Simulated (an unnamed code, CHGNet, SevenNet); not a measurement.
Chalcopyrite AgAlSe₂: properties by level of theory

| level (code) | lattice parameter a (Å) | c axis length (Å) |
|---|---|---|
| CHGNet-r²SCAN (CHGNet) | 6.128 | ___ |
| SevenNet-0 (SevenNet) | ___ | ___ |
| SevenNet-l3i5 (SevenNet) | 6.055 | 11.073 |
| LDA (unnamed code) | ___ | 10.977 |
| PBE (unnamed code) | ___ | 11.122 |
| HSE06 (unnamed code) | ___ | ___ |

### Question
What belongs in the gaps?

### Answer

- CHGNet-r²SCAN (CHGNet), c axis length (Å): 10.353
- SevenNet-0 (SevenNet), lattice parameter a (Å): 6.060
- SevenNet-0 (SevenNet), c axis length (Å): 11.109
- LDA (unnamed code), lattice parameter a (Å): 5.826
- PBE (unnamed code), lattice parameter a (Å): 6.029
- HSE06 (unnamed code), lattice parameter a (Å): 6.009
- HSE06 (unnamed code), c axis length (Å): 10.993

The unnamed code's density-functional and Hartree–Fock values are scalar-relativistic unless marked +SOC, with PAW data made under PBE.

The computed numbers hold no vibrational or temperature effects.
